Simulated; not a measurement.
Born–Oppenheimer molecular dynamics of C2H4N (7 atoms, charge 1, multiplicity 1). It starts from a relaxed structure.

Level of theory: RKS B3LYP-D4/def2-SVP.

- ensemble: NVE (velocity Verlet)
- time step: 0.5 fs
- steps asked: 150
- starting velocities drawn for: 100 K
- seed: 645002

First frame:

```xyz
7
Properties=species:S:1:pos:R:3
C -0.555 0.630 -0.411
C 0.299 -0.339 0.221
N 0.980 -1.113 0.727
H -0.113 1.634 -0.291
H -1.551 0.600 0.064
H -0.645 0.387 -1.484
H 1.585 -1.800 1.174
```

(1) What does the run give?

(2) What happens to the structure?

(3) How do temperature and energy run in time?

Results:

(1) The run went to its last step.

* steps done: 150
* time covered: 75 fs
* mean temperature over the second half: 49 K
* spread of the potential energy over the second half: 1.2 meV per atom
* mean potential energy of the second half above the start: 4.8 meV per atom

The conserved energy stayed within 0.088 meV per atom of its start (net change 0.064 meV per atom), so the integration is sound. The temperature averaged 0.49 of the 100 K drawn at the start: a run that starts near a minimum puts about half its kinetic energy into the potential. A run of 0.075 ps of so small a system gives no equilibrium averages. Limits of this set-up: the dipole of an ion depends on the origin.

(2) The same pairs are bonded in the first frame and the last. Pairs count as bonded within 1.25 times the sum of covalent radii (0.12 Å more for H–H). This is one draw of velocities; another would differ in detail.

(3) 
```csv
time (fs),T (K),potential energy less start (eV),conserved less start (meV/atom)
0.0,100,0.000,0.00
2.5,51,0.032,0.08
5.0,60,0.026,0.02
7.5,20,0.052,0.08
10.0,41,0.038,0.03
12.5,38,0.041,0.06
15.0,52,0.032,0.05
17.5,58,0.027,0.03
20.0,49,0.034,0.07
22.5,65,0.023,0.02
25.0,34,0.043,0.08
27.5,58,0.027,0.01
30.0,32,0.045,0.08
32.5,72,0.018,0.01
35.0,55,0.030,0.07
37.5,60,0.026,0.03
40.0,31,0.045,0.06
42.5,31,0.045,0.05
45.0,42,0.038,0.04
47.5,53,0.031,0.06
50.0,76,0.016,0.03
52.5,57,0.028,0.07
55.0,64,0.023,0.03
57.5,43,0.037,0.07
60.0,48,0.034,0.03
62.5,35,0.043,0.05
65.0,33,0.044,0.05
67.5,45,0.036,0.04
70.0,53,0.031,0.06
72.5,66,0.022,0.03
75.0,48,0.034,0.06
```

Run time: 2.6 min on 1 CPU thread of a shared host.
